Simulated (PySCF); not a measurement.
Constitutional and geometric isomers with formula C3H6O. Gas-phase values, no solvent. One relaxed conformer stands for each flexible species; it need not be the lowest. Strings in code marks are SMILES.

The T1 excitation (TDA) from two functionals at the same geometries (B3LYP-D3(BJ)/def2-TZVP), both in PySCF: PBE-D3(BJ)/def2-TZVP and M06-2X/def2-TZVP. Excitations are Tamm–Dancoff values on a coarser integration grid. The basis has no diffuse functions, so Rydberg states are missing or too high.

| species | M06-2X/def2-TZVP (eV) |
|---|---|
| `CC(C)=O` | 3.84 |
| `C/C=C/O` (C–C–O–H torsion 180°) | 4.59 |
| `C(=C/O)/C` (C–C–O–H torsion 0°) | 4.74 |
| `C=COC` (C–C–O–C torsion 0°) | 4.82 |
| `OC1CC1` (H–O–C–C torsion 37°) | 6.66 |
| `C[C@@H]1CO1` | 7.83 |

Problem. What does PBE-D3(BJ)/def2-TZVP give for each?

Solution. 
- `CC(C)=O`: 3.70
- `C/C=C/O` (C–C–O–H torsion 180°): 4.25
- `C(=C/O)/C` (C–C–O–H torsion 0°): 4.42
- `C=COC` (C–C–O–C torsion 0°): 4.51
- `OC1CC1` (H–O–C–C torsion 37°): 5.80
- `C[C@@H]1CO1`: 6.78
Over these rows, drawn at random from the members with no instability flagged (it was tested for open shells, ions and some series alone), PBE minus M06-2X: mean -0.50 eV, from -1.05 eV to -0.14 eV.
